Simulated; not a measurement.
The volume per atom in a series of structures.

Cell A: TaTe (CsCl type, Pm-3m), 2 atoms in the cell; this is a structure built by hand that this text hasn't matched to a measured one; metallic (partly filled levels) with PBE, k-point mesh 10×10×10 on the run's own vectors.
```xyz
2
Lattice="3.4205 0.0000 0.0000 0.0000 3.4205 0.0000 0.0000 0.0000 3.4205" Properties=species:S:1:pos:R:3 pbc="T T T"
Ta     0.0000     0.0000     0.0000
Te     1.7102     1.7102     1.7102
```

Cell B: TaTe (distorted CsCl type, P4/mmm), 2 atoms in the cell; this is a structure built by hand that this text hasn't matched to a measured one; metallic (partly filled levels) with PBE, k-point mesh 12×12×8 on the run's own vectors.
```yaml
crystal:
  lattice:
    - [3.41446, 0.00000, 0.00000]
    - [0.00000, 3.41446, 0.00000]
    - [0.00000, 0.00000, 3.43145]
  atoms:
    - { symbol: Ta, position: [0.00000, 0.00000, 0.00000] }
    - { symbol: Te, position: [0.50000, 0.50000, 0.50000] }
```

Cell C: TaTe (Pmma), 4 atoms in the cell; this is a structure built by hand that this text hasn't matched to a measured one; metallic (partly filled levels) with PBE, k-point mesh 10×8×8 on the run's own vectors.
```yaml
crystal:
  lattice:
    - [0.00000, -3.41726, 0.00000]
    - [-4.81538, 0.00000, 0.00000]
    - [0.00000, 0.00000, -4.89780]
  atoms:
    - { symbol: Ta, position: [0.00000, 0.75000, 0.22324] }
    - { symbol: Ta, position: [0.00000, 0.25000, 0.77676] }
    - { symbol: Te, position: [0.50000, 0.75000, 0.74295] }
    - { symbol: Te, position: [0.50000, 0.25000, 0.25705] }
```

Cell D: TaTe (Cmcm), 4 atoms in the cell; this is a structure built by hand that this text hasn't matched to a measured one; metallic (partly filled levels) with PBE, k-point mesh 10×8×10 on the run's own vectors.
```yaml
crystal:
  lattice:
    - [3.60689, 0.00000, 0.00000]
    - [0.00000, 0.00000, -4.76370]
    - [-1.80345, 5.09349, 0.00000]
  atoms:
    - { symbol: Te, position: [0.36284, 0.25000, 0.72567] }
    - { symbol: Ta, position: [0.07774, 0.25000, 0.15548] }
    - { symbol: Te, position: [0.63716, 0.75000, 0.27433] }
    - { symbol: Ta, position: [0.92226, 0.75000, 0.84452] }
```

Cell E: TaTe (rock salt, Fm-3m), 2 atoms in the cell; this is a structure built by hand that this text hasn't matched to a measured one; metallic (partly filled levels) with PBE, k-point mesh 10×10×10 on the run's own vectors.
```
CELL_PARAMETERS angstrom
      0.00000     2.84859     2.84859
      2.84859     0.00000     2.84859
      2.84859     2.84859     0.00000
ATOMIC_POSITIONS crystal
  Ta 0.00000 0.00000 0.00000
  Te 0.50000 0.50000 0.50000
```

Computed with an electronic-structure code (plane waves, PAW), the program's default PAW set. Each column's cells are at rest at that level. No structure search was made; lower ones may exist. The meshes named are those of the closing points.

Values (Å³):

```csv
system,PBE,r2SCAN (own geometry)
A,20.01,19.75
B,20.00,19.75
C,20.15,19.99
D,21.88,21.74
E,23.11,22.77
```

A and B are nearly the same structure, run on different k-point meshes; B's slight distortion and the small difference in volume between them may come from the meshes alone. With PBE the value is lowest for A and B, which can't be ranked against each other here, and highest for E. With r2SCAN (own geometry) the value is lowest for A and B and highest for E.

The program is an electronic-structure code.
